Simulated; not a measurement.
Ideal-gas functions of `N=C1C=CS1` at 800 K and 1 bar, from a frequency run at PBE0-D4/def2-TZVP.

Molar mass 85.13 g/mol, point group Cs (symmetry number 1), electronic degeneracy 1, moments of inertia 65.292, 110.27, 175.562 u Å². Harmonic wavenumbers (cm⁻¹, unscaled): 246, 353, 559, 618, 652, 755, 806, 863, 933, 983, 1066, 1167, 1295, 1590, 1807, 3237, 3264, 3522.

Use S(trans) = R[1.5 ln M + 2.5 ln T − 1.1517]; rotational temperatures θ = 24.2544 K / I; S(rot) = R[ln(√π/σ · √(T³/θAθBθC)) + 1.5]; for each mode x = 1.438777 ν̃/T, S = R[x/(eˣ − 1) − ln(1 − e⁻ˣ)] and H = RT x/(eˣ − 1); 1 cm⁻¹ = 0.0119627 kJ/mol; R = 8.31446 J/(mol·K).

Q: By hand: the entropy, in J/(mol·K).

A: Translation 184.8. Rotation: θ = 0.3715, 0.22, 0.1382 K, giving 119.2. Vibration, mode by mode: 15.16, 12.23, 8.61, 7.85, 7.45, 6.38, 5.92, 5.45, 4.92, 4.58, 4.07, 3.53, 2.94, 1.94, 1.42, 0.17, 0.16, 0.11, in all 92.9. Electronic 0.0. Sum 396.9 J/(mol·K).

Q: By hand: H − E and G − E in kJ/mol, counted from the electronic energy.

A: Zero-point energy ½ × 23716 × 0.0119627 = 141.9; thermal vibration 43.0; translation, rotation and pV give 4 RT = 26.6. H − E = 211.5 kJ/mol, and G − E = 211.5 − 800 × 396.9/1000 = -106.0 kJ/mol.

Vibration gives 23 % of the entropy. The sum counts one conformer and one mirror image; others add a mixing term.

Wall times of runs on this molecule (8 atoms): PBE0-D4/def2-TZVP relaxation, 41 s; PBE0-D4/def2-TZVP vibrational analysis, 2.6 min. They ran on 2 threads of Arm Neoverse V1. The hosts were shared, and the program was a development build.
